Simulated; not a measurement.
Input:

Input:
```yaml
crystal:
  periodic: [false, false, false]
  atoms:
    - {symbol: C, position_ang: [-0.15695778, 0.14380206, -0.00182283]}
    - {symbol: O, position_ang: [0.16307591, 1.35350479, 0.03373055]}
    - {symbol: O, position_ang: [-1.29844570, -0.37101053, -0.03666319]}
    - {symbol: C, position_ang: [1.02325564, -0.88112702, 0.00259799]}
    - {symbol: H, position_ang: [1.99411815, -0.38119220, -0.01032534]}
    - {symbol: H, position_ang: [0.95217891, -1.51222557, 0.89410494]}
    - {symbol: H, position_ang: [0.93887411, -1.54258662, -0.86496950]}
basis:
  gaussian:
    orbitals: def2-TZVPD
hamiltonian:
  xc: {name: B2GP-PLYP}
total_charge: -1
magnetization: {spin_polarized: false}
correlation: {electrons: outside_noble_gas}
```

Problem. Which total energy does the run end on?

Solution. -228.41255 Eh (B2GP-PLYP/def2-TZVPD). The basis has 181 functions.

It need not be the lowest isomer of its formula. Whether it binds its extra electron was not tested at this geometry.
